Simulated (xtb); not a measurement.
xtb input (GFN-FF):

```bash
xtb mol.xyz --gfnff --opt tight --chrg 0 --uhf 0
```
mol.xyz:
```
2

Si    -0.00000000    -0.00000000    -0.55023073
O      0.00000000     0.00000000     0.96290378
```

End of the output:

```
         :::::::::::::::::::::::::::::::::::::::::::::::::::::
         ::                     SUMMARY                     ::
         :::::::::::::::::::::::::::::::::::::::::::::::::::::
         :: total energy              -0.231659954039 Eh    ::
         :: gradient norm              0.000042664227 Eh/a0 ::
         ::.................................................::
         :: bond energy               -0.185582381685 Eh    ::
         :: angle energy               0.000000000000 Eh    ::
         :: torsion energy             0.000000000000 Eh    ::
         :: repulsion energy           0.022738282626 Eh    ::
         :: electrostat energy        -0.068463859260 Eh    ::
         :: dispersion energy         -0.000351995721 Eh    ::
         :: HB energy                  0.000000000000 Eh    ::
         :: XB energy                  0.000000000000 Eh    ::
         :: bonded atm energy          0.000000000000 Eh    ::
         :: external energy            0.000000000000 Eh    ::
         :: add. restraining           0.000000000000 Eh    ::
         :: total charge               0.000000000000 e     ::
         :::::::::::::::::::::::::::::::::::::::::::::::::::::

           -------------------------------------------------
          |                Property Printout                |
           -------------------------------------------------

molecular dipole:
                 x           y           z       tot (Debye)
 q only:        0.000       0.000      -1.275       3.241
           -------------------------------------------------
          |                Geometry Summary                 |
           -------------------------------------------------

      molecular mass/u    :       44.0849036
   center of mass at/Å    :        0.0000000       0.0000000      -0.0001430
  moments of inertia/u·Å² :        0.0000000E+00   0.2312692E+02   0.2312692E+02
rotational constants/cm⁻¹ :             Infinity   0.7289181E+00   0.7289181E+00

optimized geometry written to: xtbopt.xyz

           -------------------------------------------------
          | TOTAL ENERGY               -0.231659954039 Eh   |
          | GRADIENT NORM               0.000042664227 Eh/α |
           -------------------------------------------------
########################################################################
[WARNING] Runtime exception occurred
-1- gfnff_setup: Could not read topology file.
########################################################################

------------------------------------------------------------------------
------------------------------------------------------------------------
 total:
 SCF:
 ANC optimizer:
```
